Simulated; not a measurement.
Geometry (Å), basis def2-TZVPD:
```xyz
6

O      1.18305     0.34570     0.00221
C     -0.01560     0.64877    -0.00691
C     -0.95954    -0.64362     0.00203
H     -0.38234    -1.58833     0.01485
H     -1.61997    -0.59479     0.87932
H     -1.61124    -0.61336    -0.88259
```

Output of a run of the program:

```
Functional definition: wB97M-V
integrals: 0.05 GiB planned
685 factors; their error is unknown
integrals: 0.08 GiB planned
254 factors; integrals over basis functions are off by at most 2.0e-5 eV
mean field: 0.59 GiB planned
mean field evaluation 1: about -4167.5701 eV, gradient 2.0e1 eV
mean field evaluation 2: about -4168.1562 eV, gradient 1.4e1 eV
mean field evaluation 4: about -4168.5635 eV, gradient 2.0e0 eV
mean field evaluation 8: about -4168.5807 eV, gradient 4.5e-2 eV
mean field evaluation 16: about -4168.5702 eV, gradient 1.3e-4 eV
mean field -4168.57019489 eV, -153.1921291037 hartree, gradient 6.6e-5 eV, S^2 0.000000; 0 other end points of the search recorded, 0 dependent functions left out
the calculation of the forces begins
reference -4168.57024156 eV, -153.1921308189 hartree; 12, 12 occupied and 129, 129 virtual orbitals, 685 factors
Total energy: -4168.57024156 eV, -153.1921308189 hartree
Atom 0 at     1.183052     0.345698     0.002214 Å, force    -0.363572     0.148757    -0.003368 eV/Å
Atom 1 at    -0.015601     0.648772    -0.006915 Å, force     0.204342    -0.460171     0.005862 eV/Å
Atom 2 at    -0.959544    -0.643624     0.002032 Å, force     0.043137     0.109797    -0.000944 eV/Å
Atom 3 at    -0.382343    -1.588329     0.014847 Å, force    -0.019645     0.142915    -0.001604 eV/Å
Atom 4 at    -1.619965    -0.594786     0.879322 Å, force     0.068056     0.028952    -0.037799 eV/Å
Atom 5 at    -1.611242    -0.613355    -0.882588 Å, force     0.067682     0.029750     0.037852 eV/Å
Dipole moment:    -0.227025    -0.530255     0.004464 e Å
```

Problem. Write an input that produces this run.

Solution. One answer among several that fit: 
Input:
```yaml
crystal:
  periodic: [false, false, false]
  atoms:
    - {symbol: O, position_ang: [1.18305207, 0.34569777, 0.00221414]}
    - {symbol: C, position_ang: [-0.01560079, 0.64877161, -0.00691488]}
    - {symbol: C, position_ang: [-0.95954357, -0.64362375, 0.00203245]}
    - {symbol: H, position_ang: [-0.38234312, -1.58832861, 0.01484689]}
    - {symbol: H, position_ang: [-1.61996547, -0.59478565, 0.87932223]}
    - {symbol: H, position_ang: [-1.61124183, -0.61335505, -0.88258769]}
basis:
  gaussian:
    orbitals: def2-TZVPD
hamiltonian:
  xc: {name: wB97M-V}
total_charge: -1
output: {forces: true}
```
